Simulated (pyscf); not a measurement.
Optimised with ωB97X-D3(BJ)/def2-SVP in PySCF.

SMILES: C([CH2][GaH2])(C)C
```xyz
16

C      0.6130     0.3004     1.9121
C     -0.1428     1.0806     0.8330
C      0.7571     2.1373     0.1861
C     -0.7445     0.1381    -0.2206
Ga     0.5144    -0.9527    -1.2787
H      1.4775    -0.2329     1.4795
H      0.9981     0.9701     2.6982
H     -0.0387    -0.4462     2.3952
H     -0.9743     1.6139     1.3311
H      0.2094     2.7156    -0.5762
H      1.6267     1.6663    -0.3048
H      1.1452     2.8482     0.9336
H     -1.3560     0.7081    -0.9453
H     -1.4548    -0.5667     0.2514
H      2.0755    -0.9021    -1.0907
H     -0.0725    -1.9259    -2.3693
```
Charge 0, spin multiplicity 1.

What is the homolytic dissociation enthalpy (298 K, ωB97M-D3(BJ)/def2-TZVP) of the C–Ga bond of H₃C–CH(CH₃)–CH₂–GaH₂, to •H₂C–CH(CH₃)–CH₃ + GaH₂•?

C–Ga to •H₂C–CH(CH₃)–CH₃ + GaH₂•: 297.8 kJ/mol. The 7 functionals that were run give +274.8 (r²SCAN) to +316.1 kJ/mol (ωB97X-D3(BJ)). The radicals are drawn with the spin at the cut bond; how far it spreads was not checked. H₃C–CH(CH₃)–CH₂–GaH₂ lies 52.2 kJ/mol over its isomer H₃C–CH₂–Ga(CH₃)–CH₃, and others may lie lower still (electronic energy, ωB97M-D3(BJ)). •H₂C–CH(CH₃)–CH₃ lies 25.2 kJ/mol over its isomer H₃C–C•(CH₃)–CH₃, and others may lie lower still (electronic energy, ωB97M-D3(BJ)). Elements up to Kr have no core potential and no relativistic terms here.
